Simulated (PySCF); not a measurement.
# BHSCl (SMILES S[B]Cl): UB3LYP/STO-6G

Aim: the energy change on altering one bond length of BHSCl at UB3LYP/STO-6G, from 2 runs. Input form: a Python script.

The results are computed with PySCF 2.14.0.

9 further runs of the same task are left out: 9 set aside as unsound or not needed.

## Step 1: The structure to begin with

The species is BHSCl (4 atoms), meant as a doublet with charge 0. SMILES: `S[B]Cl`. The coordinates come from a PBE0-D4/def2-TZVP relaxation.

Bond lengths: S1–B2 1.766 Å, B2–Cl3 1.722 Å, S1–H4 1.344 Å. Angles: S1–B2–Cl3 124.8°, B2–S1–H4 96.3°.

## Step 2: A single-point energy at UB3LYP/STO-6G

The input, start.xyz:

```xyz
4
BClHS
S      0.566400    -0.789100     0.531400
B     -0.299600     0.475700    -0.345800
Cl    -2.014100     0.616000    -0.427300
H      1.802900    -0.362900     0.221400
```

The input, calc.py:

```python
# S[B]Cl
from pyscf import gto, dft

mol = gto.M(
    atom='start.xyz',
    max_memory=1860,
    verbose=3,
    spin=1,
    charge=0,
    basis='sto-6g',
)

ks = dft.UKS(mol, xc='b3lyp')
ks.grids.level = 5
ks.conv_tol = 1e-10
ks.kernel()
if not ks.converged:
    ks = ks.newton().run(ks.mo_coeff, ks.mo_occ)

etot = ks.e_tot
print('E(%s) = %.9f' % ('B3LYP', etot))
```

Launch:

```bash
$ OMP_NUM_THREADS=1 python calc.py
```

The log of the run:

```text
WARN: HOMO -0.112965348573866 >= LUMO -0.112965348573864

converged SCF energy = -880.783543316277  <S^2> = 0.75419892  2S+1 = 2.0041945
E(B3LYP) = -880.783543316
```

It took 6.3 s on 1 thread of Arm Neoverse V1, shared host; peak memory 0.22 GiB.

## Step 3: The distorted shape at the same level

The input, job.py:

```python
from pyscf import gto, dft

system = gto.M(
    atom=[
    ('S', (0.999415, -1.421522, 0.970015)),
    ('B', (-0.299600, 0.475700, -0.345800)),
    ('Cl', (-2.014100, 0.616000, -0.427300)),
    ('H', (2.235915, -0.995322, 0.660015)),
],
    verbose=4,
    max_memory=1860,
    basis='sto-6g',
    charge=0,
    spin=1,
)

ks = dft.UKS(system, xc='b3lyp')
ks.grids.level = 5
ks.conv_tol = 1e-10
ks.kernel()
if not ks.converged:
    ks = ks.newton().run(ks.mo_coeff, ks.mo_occ)

e_tot = ks.e_tot
print('E = %.10f Eh' % e_tot)
```

Launch:

```bash
$ OMP_NUM_THREADS=1 python job.py
```

The log of the run:

```text
PySCF version 2.14.0

[INPUT] num. atoms = 4
[INPUT] num. electrons = 39
[INPUT] charge = 0
[INPUT] spin (= nelec alpha-beta = 2S) = 1
[INPUT] symmetry False subgroup None
[INPUT] Mole.unit = angstrom
[INPUT] Symbol           X                Y                Z      unit          X                Y                Z       unit  Magmom
[INPUT]  1 S      0.999415000000  -1.421522000000   0.970015000000 AA    1.888620634782  -2.686287260044   1.833062686720 Bohr   0.0
[INPUT]  2 B     -0.299600000000   0.475700000000  -0.345800000000 AA   -0.566161946920   0.898942717456  -0.653467293875 Bohr   0.0
[INPUT]  3 Cl    -2.014100000000   0.616000000000  -0.427300000000 AA   -3.806097387486   1.164071292732  -0.807479973027 Bohr   0.0
[INPUT]  4 H      2.235915000000  -0.995322000000   0.660015000000 AA    4.225266987807  -1.880885985754   1.247247588105 Bohr   0.0

[... 90 lines left out ...]
converged SCF energy = -880.652998644121  <S^2> = 0.80890934  2S+1 = 2.0580664
E = -880.6529986441 Eh
```

It took 7.2 s on 1 thread of Arm Neoverse V1, shared host; peak memory 0.22 GiB.

## Step 4: Outcome

At UB3LYP/STO-6G:

```
                                                         quantity          value
                                        first shape: total energy  -880.78354 Eh
                                       first shape: dipole moment         2.36 D
                  first shape: HOMO energy (highest over α and β)       -3.20 eV
                   first shape: LUMO energy (lowest over α and β)        1.58 eV
                                                first shape: ⟨S²⟩          0.754
                                    distorted shape: total energy  -880.65300 Eh
                                   distorted shape: dipole moment         0.88 D
              distorted shape: HOMO energy (highest over α and β)       -3.02 eV
               distorted shape: LUMO energy (lowest over α and β)       -0.34 eV
                                            distorted shape: ⟨S²⟩          0.809
energy change with the S1–B2 bond stretched from 1.766 to 2.649 Å       3.552 eV
```

With the S1–B2 bond stretched from 1.766 to 2.649 Å the energy rises by 3.55 eV (82 kcal/mol). The first shape isn't relaxed at this level, so the change isn't measured from a minimum. The minimal basis adds a large error of its own. Mulliken charges (first shape) run from -0.19 on Cl3 to +0.13 on S1; they depend strongly on the basis.
